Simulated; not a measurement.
Frontier orbitals of `FC=C(F)F`.

| atom | x (Å) | y (Å) | z (Å) |
| --- | --- | --- | --- |
| F1 | 1.576 | 0.409 | -0.688 |
| C2 | 0.470 | -0.285 | -0.424 |
| C3 | -0.460 | 0.204 | 0.375 |
| F4 | -0.405 | 1.367 | 0.971 |
| F5 | -1.565 | -0.443 | 0.664 |
| H6 | 0.385 | -1.252 | -0.898 |

Total charge 0; spin multiplicity 1. All single points use the PBE0-D4/def2-TZVP geometry. Basis def2-TZVPP.

Orbital energies of one run (eV). Highest occupied ones, from the top: -9.85, -13.90, -15.19, -15.78, -15.91, -16.08, -17.28, -18.09, -19.05, -19.57, -21.19, -25.14, -37.49, -37.76. Empty: 2.85, 3.25, 3.85, 4.21, 6.75, 7.05.

(1) Which functional gave them?
A. ωB97M-V
B. BHLYP
C. r2SCAN0
D. PBE0

## Answers

(1) A. HOMO energies: ωB97M-V -9.85, BHLYP -8.89, r2SCAN0 -7.74, PBE0 -7.56 eV.

Wall times of runs on this molecule (6 atoms): PBE0-D4/def2-TZVPP single point, 1.4 s; PBE0-D4/def2-TZVP vibrational analysis, 42 s. They ran on 2 threads (processor not recorded). The program was a development build.
